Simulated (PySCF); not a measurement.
# SiO2 (silicon dioxide molecule): CISD/STO-3G

What is the energy change on altering one bond length of SiO2 (silicon dioxide molecule) at CISD/STO-3G? 

The calculation is run with PySCF 2.14.0.

7 further runs of the same task are left out: 7 set aside as unsound or not needed.

## Step 1: The molecule

SiO2: 3 atoms, total charge 0, spin state singlet. SMILES: `O=[Si]=O`. The shape is that of a PBE0-D4/def2-TZVP optimisation.

Bond lengths: O1–Si2 1.506 Å, Si2–O3 1.506 Å. Angles: O1–Si2–O3 180.0°.

## Step 2: A single-point energy at CISD/STO-3G

File run.py:

```python
from pyscf import gto, ci

mol = gto.M(
    atom=[
    ('O', (0.697730, 1.229600, 0.518760)),
    ('Si', (-0.000010, 0.000000, -0.000000)),
    ('O', (-0.697730, -1.229610, -0.518760)),
],
    verbose=3,
    max_memory=1860,
    basis='sto-3g',
)

hf = mol.RHF()
hf.conv_tol = 1e-10
hf.kernel()
if not hf.converged:
    hf = hf.newton().run(hf.mo_coeff, hf.mo_occ)

cisd = ci.CISD(hf, frozen=7)
cisd.kernel()
e_final = cisd.e_tot
print('E(%s) = %.9f' % ('CISD', e_final))
```

Command:

```bash
OMP_NUM_THREADS=1 python run.py
```

Log:

```text
converged SCF energy = -433.136469636082
E(RCISD) = -433.3195753571785  E_corr = -0.1831057210962612
E(CISD) = -433.319575357
```

Run time: 0.81 s. Hardware: 1 thread of Arm Neoverse V1, shared host; peak memory 0.12 GiB.

## Step 3: The distorted shape at the same level

File mol.xyz:

```xyz
3
O2Si
O      1.255922     2.213280     0.933768
Si    -0.000010     0.000000     0.000000
O     -0.697730    -1.229610    -0.518760
```

File input.py:

```python
from pyscf import gto, scf, ci

mol = gto.M(
    atom='mol.xyz',
    spin=0,
    charge=0,
    max_memory=1860,
    basis='sto-3g',
    verbose=4,
)

hf = scf.RHF(mol)
hf.conv_tol = 1e-10
hf.kernel()
if not hf.converged:
    hf = hf.newton().run(hf.mo_coeff, hf.mo_occ)

cisd = ci.CISD(hf, frozen=7)
cisd.kernel()
energy = cisd.e_tot
print('E(%s) = %.9f' % ('CISD', energy))
```

Command:

```bash
OMP_NUM_THREADS=1 python input.py
```

Log:

```text
PySCF version 2.14.0

[INPUT] num. atoms = 3
[INPUT] num. electrons = 30
[INPUT] charge = 0
[INPUT] spin (= nelec alpha-beta = 2S) = 0
[INPUT] symmetry False subgroup None
[INPUT] Mole.unit = angstrom
[INPUT] Symbol           X                Y                Z      unit          X                Y                Z       unit  Magmom
[INPUT]  1 O      1.255922000000   2.213280000000   0.933768000000 AA    2.373348613816   4.182493036977   1.764565783883 Bohr   0.0
[INPUT]  2 Si    -0.000010000000   0.000000000000   0.000000000000 AA   -0.000018897261   0.000000000000   0.000000000000 Bohr   0.0
[INPUT]  3 O     -0.697730000000  -1.229610000000  -0.518760000000 AA   -1.318518608893  -2.323626140026  -0.980314324379 Bohr   0.0

nuclear repulsion = 69.2521847797477
number of shells = 11
number of NR pGTOs = 57
number of NR cGTOs = 19
basis = sto-3g
ecp = {}

[... 51 lines left out ...]
converged SCF energy = -433.068279066482
[... 1 line left out ...]
******** <class 'pyscf.ci.cisd.RCISD'> ********
CISD nocc = 8, nmo = 12
frozen orbitals 7
max_cycle = 50
direct = 0
conv_tol = 1e-09
max_cycle = 50
max_space = 12
lindep = 0
nroots = 1
Init t2, MP2 energy = -0.156995350829893
RCISD converged
E(RCISD) = -433.2204385485412  E_corr = -0.1521594820589403
E(CISD) = -433.220438549
```

Wall time 0.81 s (1 thread of Arm Neoverse V1, shared host); peak memory 0.1 GiB.

## Step 4: Outcome

Level: CISD/STO-3G, 7 core orbitals frozen.

```
                                                          quantity          value
                                         first shape: total energy  -433.31958 Eh
                 first shape: dipole moment (Hartree–Fock density)         0.00 D
                  first shape: HOMO energy (Hartree–Fock orbitals)       -7.80 eV
                  first shape: LUMO energy (Hartree–Fock orbitals)        8.03 eV
                first shape: HOMO–LUMO gap (Hartree–Fock orbitals)       15.84 eV
          first shape: correlation energy (7 core orbitals frozen)     -183.1 mEh
                                     distorted shape: total energy  -433.22044 Eh
             distorted shape: dipole moment (Hartree–Fock density)         1.25 D
              distorted shape: HOMO energy (Hartree–Fock orbitals)       -8.17 eV
              distorted shape: LUMO energy (Hartree–Fock orbitals)        6.85 eV
            distorted shape: HOMO–LUMO gap (Hartree–Fock orbitals)       15.02 eV
      distorted shape: correlation energy (7 core orbitals frozen)     -152.2 mEh
energy change with the O1–Si2 bond stretched from 1.506 to 2.711 Å       2.698 eV
```

**Reading.** With the O1–Si2 bond stretched from 1.506 to 2.711 Å the energy rises by 2.70 eV (260 kJ/mol). The first shape isn't relaxed at this level, so the change isn't measured from a minimum. A restricted reference can't describe the breaking bond well at this length. The minimal basis adds a large error of its own. Mulliken charges (distorted shape) of the mean-field density run from -0.48 on O3 to +0.52 on Si2; they depend strongly on the basis.
